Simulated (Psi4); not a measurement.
# C2H7Al (SMILES [CH3][AlH][CH3]) at MP2/cc-pVTZ (density fitting, density fitting for correlation, sweep point 2)

Aim: the energy change on altering one bond length of C2H7Al at MP2/cc-pVTZ (density fitting, density fitting for correlation, sweep point 2), from 2 runs. 

The calculation is run with Psi4 1.11.

**1. The structure to begin with**

The species is C2H7Al (10 atoms), meant as a singlet with charge 0. As SMILES, `[CH3][AlH][CH3]`. The shape is that of a PBE0-D4/def2-TZVP optimisation.

Bond lengths: C1–Al2 1.954 Å, Al2–C3 1.954 Å, C1–H4 1.095 Å, C1–H5 1.092 Å, C1–H6 1.096 Å, Al2–H7 1.595 Å, C3–H8 1.093 Å, C3–H9 1.095 Å, C3–H10 1.096 Å. Some angles: C1–Al2–C3 121.2°, C1–Al2–H7 120.2°, C3–Al2–H7 118.5°, Al2–C1–H4 111.1°, Al2–C1–H5 113.4°, Al2–C1–H6 110.4°, Al2–C3–H8 113.4°, Al2–C3–H9 111.0°, Al2–C3–H10 110.5°, H4–C1–H5 108.0°.

**2. A single-point energy at MP2/cc-pVTZ (density fitting, density fitting for correlation, sweep point 2)**

File job.in:

```
memory 1600 MB

molecule {
  C     -1.219100     0.923600    -0.783300
  Al     0.496800     0.021800    -0.536400
  C      0.903900    -0.949000     1.109700
  H     -2.054000     0.233200    -0.621200
  H     -1.337000     1.368500    -1.773800
  H     -1.340300     1.723700    -0.043600
  H      1.605700     0.078800    -1.681200
  H      0.069000    -0.980000     1.814000
  H      1.201900    -1.980900     0.894300
  H      1.756300    -0.490900     1.624500
  symmetry c1
}

set basis cc-pVTZ
set puream true
set scf_type df
set num_frozen_docc 7

result = energy('mp2')
```

Command:

```bash
$ psi4 -i job.in -o job.out -n 1
```

job.out:

```text
[...]
  Running in c1 symmetry.
[...]
  Nuclear repulsion =   96.450436935966493
[...]
  Multiplicity = 1
[...]
  Nalpha       = 16
  Nbeta        = 16
[...]
    Number of basis functions: 192
[...]
   @DF-RHF iter   1:  -321.60217138715609   -8.51591e-01   2.84797e-03 DIIS/ADIIS
[...]
   @DF-RHF iter  10:  -321.76783081057448   -9.20863e-12   2.78045e-09 DIIS
[...]
    Orbital Energies [Eh]
    ---------------------
    Doubly Occupied:
       1A    -58.446233     2A    -11.186825     3A    -11.186336
       4A     -4.863624     5A     -3.178879     6A     -3.176151
       7A     -3.175892     8A     -0.920633     9A     -0.909152
      10A     -0.545080    11A     -0.537176    12A     -0.532633
      13A     -0.530360    14A     -0.526969    15A     -0.404345
      16A     -0.396556
[...]
  @DF-RHF Final Energy:  -321.76783081057448
   => Energetics <=
    Nuclear Repulsion Energy =             96.4504369359664935
    One-Electron Energy =                -635.4028462141711771
    Two-Electron Energy =                 217.1845784676301605
    Total Energy =                       -321.7678308105744804
[...]
 Multipole Moments:
 ------------------------------------------------------------------------------------
     Multipole            Electronic (a.u.)      Nuclear  (a.u.)        Total (a.u.)
 ------------------------------------------------------------------------------------
 L = 1.  Multiply by 2.5417464519 to convert [e a0] to [Debye]
 Dipole X            :          1.3040858           -1.4775832           -0.1734974
 Dipole Y            :          0.0789954           -0.0876992           -0.0087038
 Dipole Z            :         -1.5297171            1.7012199            0.1715028
 Magnitude           :                                                    0.2441113
[...]
```

It took 4.2 s on 1 thread of AMD EPYC 9R45 (Zen 5), shared host; peak memory 0.41 GiB.

**3. The distorted shape at the same level**

File c2h7al.in:

```
memory 1600 MB

molecule {
  C     -1.562260     1.103950    -0.832677
  Al     0.496800     0.021800    -0.536400
  C      0.903900    -0.949000     1.109700
  H     -2.397160     0.413550    -0.670577
  H     -1.680160     1.548850    -1.823177
  H     -1.683460     1.904050    -0.092977
  H      1.605700     0.078800    -1.681200
  H      0.069000    -0.980000     1.814000
  H      1.201900    -1.980900     0.894300
  H      1.756300    -0.490900     1.624500
  units angstrom
  symmetry c1
}

set globals {
  basis cc-pVTZ
  puream true
  scf_type df
  num_frozen_docc 7
}

energy('mp2')
```

Command:

```bash
$ psi4 -i c2h7al.in -o c2h7al.out -n 1
```

c2h7al.out:

```text
[...]
  Running in c1 symmetry.
[...]
  Nuclear repulsion =   90.797247973218390
[...]
  Multiplicity = 1
[...]
  Nalpha       = 16
  Nbeta        = 16
[...]
    Number of basis functions: 192
[...]
   @DF-RHF iter   1:  -321.57787819963232   -1.05696e+00   2.78503e-03 DIIS/ADIIS
[...]
   @DF-RHF iter  10:  -321.74296833810070   -1.20224e-10   9.91987e-09 DIIS
[...]
    Orbital Energies [Eh]
    ---------------------
    Doubly Occupied:
       1A    -58.478755     2A    -11.199852     3A    -11.196286
       4A     -4.890601     5A     -3.206292     6A     -3.203459
       7A     -3.202398     8A     -0.923232     9A     -0.891126
      10A     -0.547469    11A     -0.541632    12A     -0.525802
      13A     -0.523168    14A     -0.518788    15A     -0.412967
      16A     -0.361111
[...]
  @DF-RHF Final Energy:  -321.74296833810070
   => Energetics <=
    Nuclear Repulsion Energy =             90.7972479732183899
    One-Electron Energy =                -623.8345548099676989
    Two-Electron Energy =                 211.2943384986486137
    Total Energy =                       -321.7429683381006953
[...]
 Multipole Moments:
 ------------------------------------------------------------------------------------
     Multipole            Electronic (a.u.)      Nuclear  (a.u.)        Total (a.u.)
 ------------------------------------------------------------------------------------
 L = 1.  Multiply by 2.5417464519 to convert [e a0] to [Debye]
 Dipole X            :          2.0842689           -1.9421353            0.1421336
 Dipole Y            :         -0.3422532            0.1564492           -0.1858040
 Dipole Z            :         -1.3894872            1.6343759            0.2448886
 Magnitude           :                                                    0.3386673
[...]
```

Run time: 4.5 s. Hardware: 1 thread of AMD EPYC 9R45 (Zen 5), shared host; peak memory 0.41 GiB.

**4. What came out**

At MP2/cc-pVTZ (density fitting, density fitting for correlation, sweep point 2), 7 core orbitals frozen:

| quantity | value |
| --- | --- |
| first shape: total energy | -322.21529 Eh |
| first shape: HOMO energy (Hartree–Fock orbitals) | -10.79 eV |
| first shape: LUMO energy (Hartree–Fock orbitals) | 1.79 eV |
| first shape: HOMO–LUMO gap (Hartree–Fock orbitals) | 12.58 eV |
| first shape: correlation energy (7 core orbitals frozen) | -447.5 mEh |
| distorted shape: total energy | -322.19083 Eh |
| distorted shape: HOMO energy (Hartree–Fock orbitals) | -9.83 eV |
| distorted shape: LUMO energy (Hartree–Fock orbitals) | 1.49 eV |
| distorted shape: HOMO–LUMO gap (Hartree–Fock orbitals) | 11.31 eV |
| distorted shape: correlation energy (7 core orbitals frozen) | -447.9 mEh |
| energy change with the C1–Al2 bond stretched from 1.954 to 2.345 Å | 0.666 eV |

In words: With the C1–Al2 bond stretched from 1.954 to 2.345 Å the energy rises by 0.67 eV (64.2 kJ/mol). The first shape isn't relaxed at this level, so the change isn't measured from a minimum.
